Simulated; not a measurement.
Reactions of `OC1(F)COC1`.

Isolated molecules relaxed with PBE0-D4/def2-TZVP; ΔE leaves out vibrations. CBS: MP2 limit from def2 TZ/QZ plus the TZ coupled-cluster correction, frozen cores. This one scheme is used for every species, atoms too. Functionals use def2-TZVPP. No spin–orbit coupling; open shells (•) take unrestricted orbitals. Spin–orbit coupling would lower the free atoms: a little for C, F, O. One conformer a species, not always the lowest.

```
                                reaction  ωB97M-V (kcal/mol)  HF/CBS(def2) (kcal/mol)
     `OC1(F)COC1` + H₂ → `OC1COC1` + H–F               -13.7                    -15.8
             `OC1(F)COC1` → `CC1(F)OCO1`               -13.4                    -15.6
`OC1(F)COC1` + HCl → `FC1(Cl)COC1` + H₂O                 1.2                      4.4
              `OC1(F)COC1` → `C=C(O)OCF`                -7.7                    -11.4
            `OC1(F)COC1` → `CC(O)(F)C=O`               -26.1                    -28.0
     `OC1(F)COC1` + H₂ → `FC1COC1` + H₂O               -15.4                    -18.7
             `OC1(F)COC1` → `OC1(O)CC1F`                -1.0                      1.2
  `OC1(F)COC1` → 3 C• + F• + 5 H• + 2 O•              1067.9                    732.7
             `OC1(F)COC1` → `COC1(F)CO1`                 4.3                      3.6
```

Question: Give the CCSD(T)/CBS values in the same order. (Best estimate.)

Answer: Computed: -17.0, -12.7, -0.1, -8.0, -26.9, -17.4, -0.4, 1062.9, 5.2 kcal/mol.

Largest T1 diagnostic: 0.014, for `CC(O)(F)C=O`.

Wall-clock times of runs on species here (2 to 11 atoms): B97M-V/def2-TZVPP single point (4 runs), 0.15 to 0.7 s each on 2 threads; PBE0-D4/def2-TZVPP single point (13 runs), 0.05 to 4.4 s each on 2 to 4 threads; wB97M-V/def2-TZVPP single point (13 runs), 0.15 to 14 s each on 2 to 4 threads; CCSD(T)/def2-TZVPP single point (13 runs), 0.1 s to 5.2 min each on 2 to 4 threads. They ran on various Arm Neoverse and Intel Xeon processors (where recorded). Some hosts were shared, and the program was a development build.
